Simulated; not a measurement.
A run for the program: R-B3LYP-D3(BJ)/def2-TZVP on C3H8 (a complex).

Input:
```yaml
crystal:
  periodic: [false, false, false]
  atoms:
    - {symbol: C, position_ang: [0.01505875, -0.00622387, -0.19289244]}
    - {symbol: H, position_ang: [-0.44445253, 0.94162629, -0.43967726]}
    - {symbol: H, position_ang: [0.54505716, 0.08286879, 0.74610412]}
    - {symbol: H, position_ang: [-0.75104104, -0.76507949, -0.10485802]}
    - {symbol: H, position_ang: [0.70887465, -0.28419573, -0.97538138]}
    - {symbol: C, position_ang: [0.15589200, -0.63060585, 3.78674171]}
    - {symbol: C, position_ang: [-0.18065155, 0.64112599, 3.73580612]}
    - {symbol: H, position_ang: [0.85171823, -1.00854198, 4.51786994]}
    - {symbol: H, position_ang: [-0.24459405, -1.35547213, 3.09717823]}
    - {symbol: H, position_ang: [-0.87543283, 1.01893229, 3.00375628]}
    - {symbol: H, position_ang: [0.22142462, 1.36612459, 4.42436153]}
basis:
  gaussian:
    orbitals: def2-TZVP
hamiltonian:
  xc: b3lyp
  dispersion: d3bj
relax: {f_tol: 0.004, max_steps: 120}
scf: {lower_state_search: off}
```

### Question
What total energy does the run end on?

### Answer
-119.1686 hartree.

### Question
How many basis functions does it have, and what does it roughly cost on one machine?

### Answer
141 functions; about 50 core-seconds (a rough figure).
